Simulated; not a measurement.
Input file:

```yaml
crystal:
  periodic: [false, false, false]
  atoms:
    - {symbol: N, position_ang: [0.000000, 0.000000, 2.038242]}
    - {symbol: C, position_ang: [0.000000, 0.000000, -0.484758]}
    - {symbol: H, position_ang: [0.000000, 0.000000, -1.553483]}
basis:
  gaussian: {orbitals: def2-TZVPP, fitting: {mean_field: def2-universal-jkfit}}
correlation: {method: fci, electrons: all}
accuracy: high
```

```sh
$ dft run in.yaml --threads 1 --pin off --events-out ev --progress --plain --max-ram 2393MiB
```

**Question.** What does the program do with this input?

**Answer.** Out of memory. The input was made wrong on purpose (too large for memory), so the run isn't a sound calculation of what was asked.
```
170 factors; integrals over basis functions are off by at most 9.8e-1 eV
mean field evaluation 1: about -2503.0194 eV, gradient 5.3e1 eV
mean field evaluation 2: about -2421.2488 eV, gradient 1.3e2 eV
mean field evaluation 4: about -2512.7052 eV, gradient 1.4e1 eV
mean field evaluation 8: about -2513.4389 eV, gradient 2.5e-1 eV
mean field evaluation 16: about -2513.9315 eV, gradient 4.4e-1 eV
mean field evaluation 32: about -2512.9644 eV, gradient 2.9e0 eV
mean field evaluation 64: about -2513.1131 eV, gradient 1.5e-1 eV
mean field evaluation 96: about -2513.9188 eV, gradient 2.6e0 eV
mean field evaluation 128: about -2506.0997 eV, gradient 6.6e0 eV
mean field evaluation 160: about -2513.9056 eV, gradient 1.2e0 eV
mean field -2513.93311440 eV, -92.3853379491 hartree, gradient 2.7e-8 eV, S^2 0.000000; 19 other end points of the search recorded, 0 dependent functions left out; unrestricted orbitals would lower it
unrestricted determinant -2520.42761023 eV, -92.6240062687 hartree, S^2 2.4111
reference -2513.93311440 eV, -92.3853379491 hartree; 7, 7 occupied and 69, 69 virtual orbitals, 170 factors
Error: with its determinants' occupation strings, the run needs 143.45 GiB of memory, and 2.33 GiB are given
refused for memory
```

The run behind this (3 atoms in its input) lasted 2.8 s of wall time on one thread of Arm Neoverse V1. The host was shared, and the program was a development build.
